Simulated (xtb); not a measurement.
HBe, charge +1, singlet, geometry from GFN2-xTB (such geometries of metal compounds can be far from the true shape) (a state made from the parent by changing its charge); GFN1-xTB run with xtb 6.7.1.

xtb was given this input:
```
$ xtb mol.xyz --gfn 1 --chrg 1 --uhf 0 --json

# file mol.xyz
2

Be    -0.00000000    -0.00000000    -0.27954677
H      0.00000000     0.00000000     1.11818707
```

It wrote (shortened):

```
   ID    Z sym.   atoms
    1    4 Be     1
    2    1 H      2

           -------------------------------------------------
          |                Calculation Setup                |
           -------------------------------------------------

           -------------------------------------------------
          |                 G F N 1 - x T B                 |
           -------------------------------------------------

          ...................................................
          :                      SETUP                      :
          :.................................................:
          :  # basis functions                   6          :
          :  # atomic orbitals                   6          :
          :  # shells                            4          :
          :  # electrons                         2          :
          :  # halogen bonds                     0          :
          :  max. iterations                   250          :
          :  Hamiltonian                  GFN1-xTB          :
          :  restarted?                      false          :
          :  GBSA solvation                  false          :
          :  PC potential                    false          :
          :  electronic temp.          300.0000000     K    :
          :  accuracy                    1.0000000          :
          :  -> integral cutoff          0.2500000E+02      :
          :  -> integral neglect         0.1000000E-07      :
          :  -> SCF convergence          0.1000000E-05 Eh   :
          :  -> wf. convergence          0.2000000E-04 e    :
          :  Broyden damping             0.4000000          :
          :  net charge                          1          :
          :  unpaired electrons                  0          :
          ...................................................

 iter      E             dE          RMSdq      gap      omega  full diag
   1     -0.7595213 -0.759521E+00  0.347E+00    3.26       0.0  T
   2     -0.7607904 -0.126910E-02  0.162E+00    3.07       1.0  T
   3     -0.7607908 -0.454757E-06  0.461E-01    3.06       1.0  T
   4     -0.7607913 -0.469918E-06  0.140E-03    3.07      50.4  T
   5     -0.7607913 -0.673896E-09  0.247E-05    3.07    2866.9  T
   6     -0.7607913 -0.231593E-12  0.485E-07    3.07  100000.0  T

   *** convergence criteria satisfied after 6 iterations ***

         :::::::::::::::::::::::::::::::::::::::::::::::::::::
         ::                     SUMMARY                     ::
         :::::::::::::::::::::::::::::::::::::::::::::::::::::
         :: total energy              -0.756369192983 Eh    ::
         :: gradient norm              0.039921860193 Eh/a0 ::
         :: HOMO-LUMO gap              3.067907282442 eV    ::
         ::.................................................::
         :: SCC energy                -0.760791310149 Eh    ::
         :: -> electrostatic           0.159234794388 Eh    ::
         :: repulsion energy           0.004552230630 Eh    ::
         :: dispersion energy         -0.000130113464 Eh    ::
         :: halogen bond corr.         0.000000000000 Eh    ::
         :: add. restraining           0.000000000000 Eh    ::
         :: total charge               1.000000000000 e     ::
         :::::::::::::::::::::::::::::::::::::::::::::::::::::

           -------------------------------------------------
          |                Property Printout                |
           -------------------------------------------------

    * Orbital Energies and Occupations

         #    Occupation            Energy/Eh            Energy/eV
      -------------------------------------------------------------
         1        2.0000           -0.7706859             -20.9714 (HOMO)
         2                         -0.6579424             -17.9035 (LUMO)
         3                         -0.5798052             -15.7773
         4                         -0.5798052             -15.7773
         5                         -0.3185872              -8.6692
         6                          0.0177770               0.4837
      -------------------------------------------------------------
                  HL-Gap            0.1127435 Eh            3.0679 eV
             Fermi-level           -0.7143142 Eh          -19.4375 eV

  Mulliken/CM5 charges         n(s)   n(p)   n(d)
     1Be    0.96026  0.98256   0.768  0.272  0.000
     2H     0.03974  0.01744   0.960  0.000  0.000

Wiberg/Mayer (AO) data.
largest (>0.10) Wiberg bond orders for each atom

 ---------------------------------------------------------------------------
     #   Z sym  total        # sym  WBO       # sym  WBO       # sym  WBO
 ---------------------------------------------------------------------------
     1   4 Be   0.998 --     2 H    0.998
     2   1 H    0.998 --     1 Be   0.998
 ---------------------------------------------------------------------------

Topologies differ in total number of bonds
Writing topology from bond orders to xtbtopo.mol

 dipole moment from electron density (au)
     X       Y       Z
   0.0000   0.0000  -1.7799  total (Debye):    4.524

           -------------------------------------------------
          | TOTAL ENERGY               -0.756369192983 Eh   |
          | GRADIENT NORM               0.039921860193 Eh/α |
          | HOMO-LUMO GAP               3.067907282442 eV   |
           -------------------------------------------------

normal termination of xtb
```
